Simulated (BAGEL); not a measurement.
# triplet SiHClO at 5 levels

Wanted: a comparison of 5 runs (UHF/3-21G, ROHF/6-31G*, UHF/6-31G*, ROHF/aug-cc-pVDZ, UHF/aug-cc-pVDZ) of triplet SiHClO. 

The results are computed with BAGEL 1.2.2.

19 further runs of the same task are left out: 1 that didn't finish, 18 set aside as unsound or not needed.

### 1 The structure to begin with

SiHClO: 4 atoms, total charge 0, spin state triplet. As SMILES of the parent species, `O[Si]Cl`. Geometry: relaxed at PBE0-D4/def2-TZVP. That shape belongs to the parent species and isn't relaxed for this state.

Bond lengths: O1–Si2 1.637 Å, Si2–Cl3 2.110 Å, O1–H4 0.963 Å. Angles: O1–Si2–Cl3 101.3°, Si2–O1–H4 120.4°.

### 2 The energy at UHF/3-21G (density fitting with qzvpp-jkfit) (run 1)

File calc.json:

```json
{ "bagel": [

{
  "title": "molecule",
  "basis": "3-21g",
  "df_basis": "qzvpp-jkfit",
  "angstrom": "true",
  "geometry": [
    { "atom": "O", "xyz": [   -0.911800,    0.450200,   -0.308700 ] },
    { "atom": "Si", "xyz": [   -0.434200,   -0.789700,    0.647000 ] },
    { "atom": "Cl", "xyz": [    1.662300,   -0.701000,    0.421400 ] },
    { "atom": "H", "xyz": [   -0.260800,    0.980400,   -0.780000 ] }
  ]
},
{
  "title": "uhf",
  "nopen": 2
},
{
  "title": "print",
  "file": "orbitals.molden",
  "orbitals": "true"
}

]}
```

The run is started by

```bash
BAGEL_NUM_THREADS=1 BAGEL calc.json > calc.out
```

What it wrote:

```text
* using 1 threads per process

  ===============================================================
  ===============================================================

  *** Geometry ***

  { "atom" : "O", "xyz" : [     -1.723052,      0.850755,     -0.583358 ] },
  { "atom" : "Si", "xyz" : [     -0.820519,     -1.492317,      1.222653 ] },
  { "atom" : "Cl", "xyz" : [      3.141292,     -1.324698,      0.796331 ] },
  { "atom" : "H", "xyz" : [     -0.492841,      1.852687,     -1.473986 ] },

  Number of auxiliary basis functions:      351

  Since a DF basis is specified, we compute 2- and 3-index integrals:
    o Being stored without compression. Storage requirement is 0.004 GB

  Number of basis functions:       37
  Number of electrons      :       40

    * METHOD: MOLECULE                             0.08

  *** Open-shell HF ***

  === Nuclear Repulsion ===
   131.4278282395

      * DIIS with orbital gradients will be used.

  === UHF iteration (3-21g) ===
      0       -819.58026477          0.05876848           0.03
      1       -819.66991692          0.03467938           0.03
      2       -819.69182092          0.02115631           0.03
      3       -819.70210343          0.00127973           0.03
      4       -819.70255714          0.00054734           0.03
      5       -819.70265885          0.00021385           0.03
      6       -819.70269245          0.00007065           0.03
      7       -819.70269838          0.00002563           0.03
      8       -819.70269906          0.00001070           0.03
      9       -819.70269913          0.00000450           0.03
     10       -819.70269915          0.00000167           0.03
     11       -819.70269915          0.00000072           0.03
     12       -819.70269916          0.00000036           0.03
     13       -819.70269916          0.00000018           0.03
     14       -819.70269916          0.00000012           0.03
     15       -819.70269916          0.00000006           0.03
     16       -819.70269916          0.00000003           0.03
     17       -819.70269916          0.00000001           0.03
     18       -819.70269916          0.00000001           0.03
    * SCF iteration converged.

    * S^2 (UHF) is 2.0037

    * Permanent dipole moment:
           (    0.648231,     0.238052,    -0.238420) a.u.

    * METHOD: UHF                                  0.62

    * METHOD: PRINT                                0.00

  ===============================================================
```

Wall time 0.83 s (1 thread of Arm Neoverse V1, shared host).

### 3 The energy at ROHF/6-31G(d) (density fitting with qzvpp-jkfit, spherical functions) (run 2)

File input.json:

```json
{ "bagel": [

{
  "title": "molecule",
  "basis": "6-31gs.json",
  "df_basis": "qzvpp-jkfit",
  "angstrom": true,
  "geometry": [
    { "atom": "O", "xyz": [   -0.911800,    0.450200,   -0.308700 ] },
    { "atom": "Si", "xyz": [   -0.434200,   -0.789700,    0.647000 ] },
    { "atom": "Cl", "xyz": [    1.662300,   -0.701000,    0.421400 ] },
    { "atom": "H", "xyz": [   -0.260800,    0.980400,   -0.780000 ] }
  ]
},
{
  "title": "rohf",
  "charge": 0,
  "nopen": 2
},
{
  "title": "print",
  "file": "orbitals.molden",
  "orbitals": true
}

]}
```

The basis set 6-31G* is read from a file made from the Basis Set Exchange's data (not shown).

The run is started by

```bash
BAGEL_NUM_THREADS=1 BAGEL input.json > input.out
```

What it wrote:

```text
* using 1 threads per process

  ===============================================================
  ===============================================================

  *** Geometry ***

  { "atom" : "O", "xyz" : [     -1.723052,      0.850755,     -0.583358 ] },
  { "atom" : "Si", "xyz" : [     -0.820519,     -1.492317,      1.222653 ] },
  { "atom" : "Cl", "xyz" : [      3.141292,     -1.324698,      0.796331 ] },
  { "atom" : "H", "xyz" : [     -0.492841,      1.852687,     -1.473986 ] },

  Number of auxiliary basis functions:      351

  Since a DF basis is specified, we compute 2- and 3-index integrals:
    o Being stored without compression. Storage requirement is 0.008 GB

  Number of basis functions:       52
  Number of electrons      :       40

    * METHOD: MOLECULE                             0.10

  *** Open-shell HF ***

  === Nuclear Repulsion ===
   131.4278282395

      * DIIS with orbital gradients will be used.

  === ROHF iteration (6-31gs.json) ===
      0       -823.63246093          0.05099860           0.04
      1       -823.74639709          0.03446344           0.04
      2       -823.78676762          0.02238244           0.04
      3       -823.81345169          0.00160283           0.04
      4       -823.81430937          0.00064310           0.04
      5       -823.81453782          0.00020009           0.04
      6       -823.81459413          0.00004419           0.04
      7       -823.81461431          0.00001318           0.05
      8       -823.81461609          0.00000446           0.04
      9       -823.81461655          0.00000163           0.04
     10       -823.81461666          0.00000064           0.04
     11       -823.81461672          0.00000023           0.04
     12       -823.81461672          0.00000007           0.04
     13       -823.81461672          0.00000002           0.04
     14       -823.81461672          0.00000001           0.04
     15       -823.81461672          0.00000000           0.04
    * SCF iteration converged.

    * S^2 (ROHF) is 2.0000

    * Permanent dipole moment:
           (    0.452011,     0.125938,    -0.134290) a.u.

    * METHOD: ROHF                                 0.77

    * METHOD: PRINT                                0.01

  ===============================================================
```

It took 1 s on 1 thread of Arm Neoverse V1, shared host.

Runs 3 to 4 aren't shown in full; the table further down has their settings and results.

### 4 A single-point energy at UHF/aug-cc-pVDZ (density fitting with qzvpp-jkfit) (run 5)

File job.json:

```json
{ "bagel" : [

{
  "title" : "molecule",
  "basis" : "aug-cc-pvdz.json",
  "df_basis" : "qzvpp-jkfit",
  "angstrom" : true,
  "geometry" : [
    { "atom" : "O", "xyz" : [   -0.911800,    0.450200,   -0.308700 ] },
    { "atom" : "Si", "xyz" : [   -0.434200,   -0.789700,    0.647000 ] },
    { "atom" : "Cl", "xyz" : [    1.662300,   -0.701000,    0.421400 ] },
    { "atom" : "H", "xyz" : [   -0.260800,    0.980400,   -0.780000 ] }
  ]
},
{ "title" : "uhf", "nopen" : 2 },
{ "title" : "print", "file" : "orbitals.molden", "orbitals" : true }

]}
```

The basis set aug-cc-pVDZ is read from a file made from the Basis Set Exchange's data (not shown).

The run is started by

```bash
BAGEL_NUM_THREADS=1 BAGEL job.json > job.out
```

What it wrote:

```text
* using 1 threads per process

  ===============================================================
  ===============================================================

  *** Geometry ***

  { "atom" : "O", "xyz" : [     -1.723052,      0.850755,     -0.583358 ] },
  { "atom" : "Si", "xyz" : [     -0.820519,     -1.492317,      1.222653 ] },
  { "atom" : "Cl", "xyz" : [      3.141292,     -1.324698,      0.796331 ] },
  { "atom" : "H", "xyz" : [     -0.492841,      1.852687,     -1.473986 ] },

  Number of auxiliary basis functions:      351

  Since a DF basis is specified, we compute 2- and 3-index integrals:
    o Being stored without compression. Storage requirement is 0.021 GB

  Number of basis functions:       86
  Number of electrons      :       40

    * METHOD: MOLECULE                             0.12

  *** Open-shell HF ***

  === Nuclear Repulsion ===
   131.4278282395

      * DIIS with orbital gradients will be used.

  === UHF iteration (aug-cc-pvdz.json) ===
      0       -823.60518967          0.03652974           0.08
      1       -823.78030415          0.02960266           0.08
      2       -823.84272483          0.01767202           0.08
      3       -823.88358127          0.00190770           0.08
      4       -823.88488477          0.00076738           0.08
      5       -823.88519527          0.00023666           0.08
      6       -823.88525045          0.00008629           0.08
      7       -823.88526502          0.00004058           0.08
      8       -823.88526913          0.00001839           0.08
      9       -823.88527029          0.00000898           0.08
     10       -823.88527049          0.00000311           0.08
     11       -823.88527050          0.00000135           0.08
     12       -823.88527051          0.00000051           0.08
     13       -823.88527051          0.00000020           0.08
     14       -823.88527051          0.00000011           0.08
     15       -823.88527051          0.00000006           0.08
     16       -823.88527051          0.00000003           0.08
     17       -823.88527051          0.00000002           0.08
     18       -823.88527051          0.00000001           0.08
    * SCF iteration converged.

    * S^2 (UHF) is 2.0045

    * Permanent dipole moment:
           (    0.265399,    -0.027814,     0.002376) a.u.

    * METHOD: UHF                                  1.65

    * METHOD: PRINT                                0.02

  ===============================================================
```

Run time: 1.9 s. Hardware: 1 thread of Arm Neoverse V1, shared host; peak memory 0.09 GiB.

### 5 Overview of the runs

```csv
run,level,energy (Eh),dipole moment (D),⟨S²⟩,wall time
1,UHF/3-21G (density fitting with qzvpp-jkfit),-819.702699,1.86,2.004,0.83 s
2,"ROHF/6-31G* (density fitting with qzvpp-jkfit, spherical functions)",-823.814617,1.24,2.000,1 s
3,"UHF/6-31G* (density fitting with qzvpp-jkfit, spherical functions)",-823.816267,1.20,2.004,1.1 s
4,ROHF/aug-cc-pVDZ (density fitting with qzvpp-jkfit),-823.883728,0.70,2.000,1.8 s
5,UHF/aug-cc-pVDZ (density fitting with qzvpp-jkfit),-823.885271,0.68,2.005,1.9 s
```

### 6 Results

```
            quantity          value
 run 5: total energy  -823.88527 Eh
run 5: dipole moment         0.68 D
         run 5: ⟨S²⟩          2.005
```

In words: The dipole moment (its size) runs from 0.68 D (UHF/aug-cc-pVDZ) to 1.86 D (UHF/3-21G). All runs together took 6.7 s, the longest 1.9 s.
